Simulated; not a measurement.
This script drives the program, Python API.

Script `ch2fo3s.py`:
```python
import itertools

import dft as az
from ase import Atoms
from ase.data import atomic_numbers, covalent_radii
from ase.thermochemistry import IdealGasThermo
import numpy as np

BASIS_SET = "6-31G*"
XC = "PBE0"
CHARGE = -1

GEOMETRY = """
O     1.39290    0.00650    1.30210
S     0.91770   -0.03500   -0.08110
O     1.24340    1.14470   -0.88300
O     1.16690   -1.30870   -0.76150
C    -0.86990    0.00230    0.06070
F    -1.38010    1.11480    0.67520
H    -1.18130   -0.87430    0.63480
H    -1.28960   -0.05030   -0.94720
"""

system = az.Crystal.molecule()
for line in GEOMETRY.strip().splitlines():
    symbol, *xyz = line.split()
    system = system.atom(symbol, [float(v) for v in xyz])

base = system.calculation()
base = base.basis(gaussian=BASIS_SET)
base = base.functional(XC)
base = base.charge(CHARGE).accuracy("medium")
base = base.scf(lower_state_search="standard")
symbols = [site.symbol for site in system.cartesian_sites]
start = np.array([site.position_ang for site in system.cartesian_sites], dtype=float)
r = base.relax(force_tolerance=0.003).run(threads=1, backend="cpu").report
end = np.array(r["positions_ang"])

radius = [covalent_radii[atomic_numbers[s]] for s in symbols]
span = lambda where, i, j: np.linalg.norm(where[i] - where[j])
bonded = [(i, j) for i, j in itertools.combinations(range(len(symbols)), 2) if min(span(start, i, j), span(end, i, j)) < 1.2 * (radius[i] + radius[j])]
print("pair        before    after (A)")
for i, j in bonded:
    print(f"{symbols[i]}{i}-{symbols[j]}{j}".ljust(10), f"{span(start, i, j):8.4f} {span(end, i, j):8.4f}")

minimum = az.Crystal.molecule()
for symbol, place in zip(symbols, end):
    minimum = minimum.atom(symbol, place.tolist())
vibrating = minimum.calculation()
vibrating = vibrating.basis(gaussian=BASIS_SET).functional(XC)
vibrating = vibrating.charge(CHARGE)
vibrating = vibrating.accuracy("medium")
vibrating = vibrating.scf(lower_state_search="standard")
vibrating = vibrating.phonons(temperatures=(298.15, 498.15, 100))
vib = vibrating.run(threads=1, backend="cpu").report["vibrations"]
sums = vib["harmonic_sums"]
modes = [m["omega_inv_cm"] for m in sums["modes_at_gamma"] if m["rigid_motion"] == "no"]
for number, w in enumerate(modes, start=1):
    print(f"mode {number:2d} {w:9.1f} 1/cm {w / 8065.544 * 1000:8.2f} meV")
print("imaginary modes:", sum(w < 0 for w in modes), " zero-point energy:", round(sums["zero_point_energy_ev"], 4), "eV")
gas = IdealGasThermo(vib_energies=[w / 8065.544 for w in modes if w > 0], geometry="linear" if len(modes) == 3 * len(symbols) - 5 else "nonlinear",
                     atoms=Atoms(symbols, positions=end), symmetrynumber=1, spin=0.0)
print(f"H(298 K) - E = {gas.get_enthalpy(298.15, verbose=False):.4f} eV")
print(f"S(298 K, 1 bar) = {96485.33 * gas.get_entropy(298.15, 1e5, verbose=False):.1f} J/(mol K) with symmetry number 1")

heavier = vibrating.phonons(masses={"H": 2.014102}).run(threads=1, backend="cpu").report["vibrations"]["harmonic_sums"]
print("deuterated (1/cm):", " ".join(f"{m['omega_inv_cm']:.0f}" for m in heavier["modes_at_gamma"] if m["rigid_motion"] == "no"))
print("zero-point energy falls by", round(sums["zero_point_energy_ev"] - heavier["zero_point_energy_ev"], 4), "eV")
```

It is started by `python ch2fo3s.py`. How long does it take on 1 thread of Arm Neoverse V1, on a shared host, and how much memory does it need?

It took about 3.6 min, with a peak of 0.33 GiB, for 3 runs of the engine.

Output of `python ch2fo3s.py`:
```text
pair        before    after (A)
O0-S1        1.4631   1.4769
S1-O2        1.4632   1.4769
S1-O3        1.4654   1.4825
S1-C4        1.7936   1.8170
C4-F5        1.3695   1.3791
C4-H6        1.0932   1.0958
C4-H7        1.0931   1.0958
mode  1     112.9 1/cm    14.00 meV
mode  2     192.3 1/cm    23.85 meV
mode  3     297.4 1/cm    36.87 meV
mode  4     365.8 1/cm    45.35 meV
mode  5     505.0 1/cm    62.61 meV
mode  6     508.6 1/cm    63.06 meV
mode  7     593.4 1/cm    73.57 meV
mode  8     780.1 1/cm    96.72 meV
mode  9     959.0 1/cm   118.90 meV
mode 10    1039.0 1/cm   128.82 meV
mode 11    1115.7 1/cm   138.33 meV
mode 12    1242.4 1/cm   154.04 meV
mode 13    1263.4 1/cm   156.64 meV
mode 14    1292.8 1/cm   160.28 meV
mode 15    1375.8 1/cm   170.58 meV
mode 16    1505.4 1/cm   186.65 meV
mode 17    3076.6 1/cm   381.45 meV
mode 18    3146.0 1/cm   390.06 meV
imaginary modes: 0  zero-point energy: 1.2009 eV
H(298 K) - E = 1.3822 eV
S(298 K, 1 bar) = 323.2 J/(mol K) with symmetry number 1
deuterated (1/cm): 105 192 268 362 495 498 582 737 782 929 999 1029 1111 1188 1264 1278 2231 2341
zero-point energy falls by 0.1848 eV
```

What to keep in mind:
- The settings weren't tested for convergence.
- The frequencies are harmonic and unscaled, in a modest basis. The result belongs to the one conformer reached from this start, and soft torsions count as harmonic oscillators.
- The entropy takes a symmetry number of 1; a symmetric molecule's is lower by R ln(sigma).
- Anions want diffuse functions, which this basis lacks.

(Lines on the test bed's own set-up are left out of the output.)
